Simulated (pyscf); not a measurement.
## Multi-bond step: `[OH][SiH3]` + `[OH][Ga]([OH])[OH]` → `[OH][SiH2][O][Ga]([OH])[OH]` + `[H][H]`

Gas phase, singlet surface, charge 0. Bonds broken: O1–H5, Ga2–O8, Si9–H11. Bonds formed: O1–Ga2, H5–H11, O8–Si9. Single points on ωB97X-D3(BJ)/def2-SVP structures (PySCF, gas phase).

Transition state (Å):

```xyz
13

O     -1.0782     0.1790     1.3552
Ga    -1.2818    -0.0025    -0.5353
O     -0.5663    -1.4698    -1.2522
O     -2.7766     0.7009    -1.2025
H     -0.7555     0.0766     2.5090
H     -1.1631    -1.9478    -1.8372
H     -3.2159     1.3293    -0.6202
O      0.2562     1.2253    -0.3352
Si     0.4115     1.0310     1.4914
H      1.0337     1.1300    -0.8972
H      0.0406     0.4480     3.1303
H      1.7231     0.3405     1.4998
H      0.4085     2.4541     1.8938
```

One imaginary mode, 1557i cm⁻¹; descent along it reached the two sides named, in the forms told below.

| bond | change | reactant side (Å) | saddle | product side |
|---|---|---|---|---|
| O1–H5 | breaks | 0.964 | 1.202 | 2.574 |
| Ga2–O8 | breaks | 1.872 | 1.978 | 2.154 |
| Si9–H11 | breaks | 1.517 | 1.779 | 3.2 |
| O1–Ga2 | forms | 1.977 | 1.910 | 1.856 |
| H5–H11 | forms | 2.376 | 1.076 | 0.761 |
| O8–Si9 | forms | 2.096 | 1.843 | 1.743 |

Electronic energies relative to the separated reactants (kJ/mol):

```json
[
 {"level": "ωB97X-D3(BJ)/def2-TZVP", "barrier": "26.3", "reaction energy": "-121.5", "reverse barrier": "147.8"},
 {"level": "PBE/def2-TZVP", "barrier": "36.1", "reaction energy": "-90.6", "reverse barrier": "126.7"},
 {"level": "r²SCAN/def2-TZVP", "barrier": "22.1", "reaction energy": "-113.1", "reverse barrier": "135.2"},
 {"level": "B3LYP-D3(BJ)/def2-TZVP", "barrier": "45.0", "reaction energy": "-103.3", "reverse barrier": "148.2"},
 {"level": "PBE0-D3(BJ)/def2-TZVP", "barrier": "27.8", "reaction energy": "-102.2", "reverse barrier": "130.0"},
 {"level": "M06-2X/def2-TZVP", "barrier": "23.6", "reaction energy": "-126.5", "reverse barrier": "150.1"},
 {"level": "ωB97M-D3(BJ)/def2-TZVP", "barrier": "39.9", "reaction energy": "-105.7", "reverse barrier": "145.6"},
 {"level": "HF/def2-TZVP", "barrier": "114.3", "reaction energy": "-91.0", "reverse barrier": "205.3"}
]
```

With ωB97M-D3(BJ)/def2-TZVP energies and thermal terms (ideal gas, 1 atm, RRHO with modes under 100 cm⁻¹ raised to 100, one conformer, R ln 2 for chiral ones without a mode under 150 cm⁻¹), in kJ/mol:

| T (K) | ΔH‡ | ΔG‡ | ΔH | ΔG |
|---|---|---|---|---|
| 298 | 32.6 | 85.4 | -116.8 | -102.6 |
| 600 | 33.8 | 138.6 | -111.4 | -90.4 |
| 900 | 36.6 | 190.4 | -107.6 | -80.8 |
| 1200 | 40.0 | 241.2 | -104.7 | -72.3 |

On the reactant side the descent ends in an adduct with a Ga–O, O–Si contact, 82.3 kJ/mol under the separated species and 108.5 kJ/mol under the saddle at ωB97X-D3(BJ)/def2-TZVP. On the product side the descent ends in the ring-closed product with H₂ beside it, 10.8 kJ/mol under the separated species and 158.6 kJ/mol under the saddle at ωB97X-D3(BJ)/def2-TZVP. What is counted as formed (Ga–O, O–Si) is already present as a longer contact in the reactant adduct; forming that adduct is a step of its own. What is counted as broken (Ga–O) persists as a longer contact inside the product molecule, and stays there once H₂ has left. At the saddle there is also a short H–Si contact that neither side keeps. HO–SiH₂–O–Ga(OH)–OH is closed to a four-membered ring by a dative Ga–O contact, which brings Ga and Si close without a bond between them. This is the saddle that the search found; another between the same sides may lie lower. Elements up to Kr have no core potential and no relativistic terms here.
